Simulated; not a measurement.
**Structure relaxation of Bi₃O₂**

Level of theory: DFT PBE, scalar-relativistic, plane waves, PAW. Cutoff 420 eV, Γ-centred k mesh, Gaussian smearing, no spin polarisation in the final step.

Bi₃O₂ was placed on the anti-tetradymite structure type (R-3m, No. 166), with O in place of Bi, Bi in place of Te, at a guessed volume.

```
Bi O
1.0
     1.91174    1.10374    8.86188
    -1.91174    1.10374    8.86188
     0.00000   -2.20748    8.86188
Bi O
3 2
Direct
  0.00000 0.00000 0.00000
  0.20950 0.20950 0.20950
  0.79050 0.79050 0.79050
  0.40000 0.40000 0.40000
  0.60000 0.60000 0.60000
```

Cell and atoms relax at zero pressure; the relaxation can't lower the symmetry of the start. After a coarse first stage the cell is made exact in the group found at 0.06 Å.

The zero of energy is the elements' standard structures at the same level (O₂ as a molecule); no fitted shifts are applied.

Question: Describe the relaxed structure.

Answer: It keeps R-3m (No. 166). The result has the tetradymite structure. Conventional cell: a = 3.689 Å, c = 26.891 Å. 

```cif
data_structure
_symmetry_space_group_name_H-M 'R-3m:H'
_symmetry_Int_Tables_number 166
_cell_length_a 3.6889
_cell_length_b 3.6889
_cell_length_c 26.8909
_cell_angle_alpha 90.000
_cell_angle_beta 90.000
_cell_angle_gamma 120.000
_cell_volume 316.90
loop_
_atom_site_label
_atom_site_type_symbol
_atom_site_symmetry_multiplicity
_atom_site_Wyckoff_symbol
_atom_site_fract_x
_atom_site_fract_y
_atom_site_fract_z
_atom_site_occupancy
Bi1 Bi 3 a 0.00000 0.00000 0.00000 1
Bi2 Bi 6 c 0.33333 0.66667 0.87783 1
O1 O 6 c 0.66667 0.33333 0.71274 1
```

Question: What are its volume, energy, density and gap?

Answer: The volume per atom is 21.13 Å³, the density is 10.36 g/cm³ and the energy over the elements is -0.51 eV/atom. The gap on the 12×12×12 mesh is 0 eV (a metal).

The final run used a 12×12×12 mesh on its 5-atom cell and 0.10 eV smearing. For metals, differences of a few meV/atom aren't resolved. Spin–orbit coupling is left out. A structure relaxed within its symmetry needn't be a true minimum. The steps took of the order of 6 core-minutes in all.